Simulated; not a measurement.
System: C₃H₆, charge 0, singlet. C3H6 (SMILES C1CC1).
B3LYP-D3(BJ)/def2-TZVP minimum from the program:
```xyz
9

C      0.0021     0.8680     0.0015
C      0.7506    -0.4358    -0.0075
C     -0.7527    -0.4321     0.0060
H      0.0117     1.4536     0.9108
H     -0.0045     1.4568    -0.9058
H      1.2503    -0.7291    -0.9208
H      1.2665    -0.7323     0.8958
H     -1.2539    -0.7261     0.9183
H     -1.2701    -0.7229    -0.8983
```
Charge 0, spin multiplicity 1.

Total energies in hartree. UHF or UKS for unpaired electrons; spin-orbit terms are left out. Correlated methods leave the cores frozen. No relativity. Where a partner has so few electrons that a lower coupled-cluster level is exact, that level stands in.

```csv
species,HF/cc-pVTZ,CCSD(T)/cc-pVTZ,HF/cc-pVQZ,CCSD(T)/cc-pVQZ,CCSD(T)/cc-pVDZ,CCSDT(Q)/cc-pVDZ
1: C3H6 (SMILES C1CC1),-117.10117,-117.67025,-117.10867,-117.70489,-117.54307,-117.54454
2: C (triplet),-37.69157,-37.78076,-37.69331,-37.78654,-37.76038,-37.76071
3: H (doublet),-0.49981,-0.49981,-0.49995,-0.49995,-0.49928,-0.49928
```

Problem. Work out the enthalpy of formation at 298 K (by atomisation, with harmonic B3LYP-D3(BJ) thermal terms and the atoms' measured values of the G2/97 table; no spin-orbit terms) in kcal/mol: take Hartree-Fock from cc-pVQZ, extrapolate the CCSD(T) correlation energy as X^-3 (X = 3, 4), and add CCSDT(Q) - CCSD(T) in cc-pVDZ. The further terms named in the bracket sum to +1.38095 hartree. 1 hartree = 627.51 kcal/mol.

Solution. 
Species 1: correlation (64·(-0.59622) - 27·(-0.56908))/37 = -0.61602; step -0.00147; E1 = -117.10867 + (-0.61602) + (-0.00147) = -117.72616
Species 2: correlation (64·(-0.09323) - 27·(-0.08919))/37 = -0.09618; step -0.00033; E2 = -37.69331 + (-0.09618) + (-0.00033) = -37.78982
Species 3: correlation (64·(0.00000) - 27·(0.00000))/37 = 0.00000; step +0.00000; E3 = -0.49995 + (0.00000) + (+0.00000) = -0.49995
+1·E1 -3·E2 -6·E3 +1.38095 = 0.02395 hartree = 15.0 kcal/mol. Measured: 12.8 kcal/mol, 53.6 kJ/mol (Active Thermochemical Tables 1.112 (ions: stationary electron), as tabulated in the package chemicals); atomic spin-orbit terms, which the calculations lack, would raise the computed values. The composite differs from it by +2.2 kcal/mol; core, relativistic and spin-orbit terms are not in it.
